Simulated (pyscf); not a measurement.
Single points on ωB97X-D3(BJ)/def2-SVP structures (PySCF, gas phase).

For the elementary gas-phase step F–C(F)(SiH₃)–O–SiH₃ → H₃Si–SiH₃ + O=C(F)–F (singlet surface; C–Si, O–Si broken, Si–Si formed), what barrier and reaction energy does ωB97M-D3(BJ)/def2-TZVP give, measured from the reactant's lowest minimum found?

ΔE‡ = 73.7 kcal/mol, ΔE = +27.8 kcal/mol. Zero-point energy shifts the barrier by -0.9 kcal/mol. It is an elimination, with an imaginary mode of 560i cm⁻¹. At the saddle there is also a short C–Si contact that neither side keeps. F–C(F)(SiH₃)–O–SiH₃ lies 79.3 kcal/mol over its isomer F–CH₂–SiH₂–O–SiH₂–F (electronic energy, ωB97M-D3(BJ)). One saddle was located; it need not be the lowest between these sides.
